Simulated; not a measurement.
Equilibrium lattice constant a (Å) of solids drawn from the class of tetrahedrally bonded semiconductors and semimetals, at two levels: PBE (plane waves, PAW), and PBE0 (plane waves, PAW).

```
solid                                 PBE   PBE0  shift (%)
----------------------------------  -----  -----  ---------
zinc-blende ZnSe                    5.733  5.695      -0.66
zinc-blende InAs                    6.186  6.101      -1.37
zinc-blende BAs                     4.809  4.770      -0.81
zinc-blende CdTe                    6.618  6.557      -0.92
zinc-blende HgTe                    6.650  6.558      -1.38
zinc-blende AlAs                    5.728  5.680      -0.84
zinc-blende HgS (metastable phase)  5.991  5.919      -1.20
cubic BN                            3.625  3.597      -0.77
zinc-blende CuI                     6.079  6.088      +0.15
zinc-blende GaN (metastable phase)  4.548  4.497      -1.12
```

The shifts run from -1.38 % to +0.15 %, with a median of -0.88 %.

Over all 10 rows PBE0 is the larger in 1.

The program's runs of these crystals have no spin polarisation.

Spin–orbit coupling is left out, also for the solids with elements from indium on (zinc-blende InAs, zinc-blende CdTe, zinc-blende HgTe, zinc-blende HgS, zinc-blende CuI); its size isn't shown.

Caveats: PBE closes the gap of zinc-blende InAs, a semiconductor in nature. Zinc-blende HgS has no gap under PBE either, and HgTe is a semimetal. The program's density-functional and Hartree–Fock values are scalar-relativistic unless marked +SOC, with PAW data made under PBE.

The program is a first-principles code.
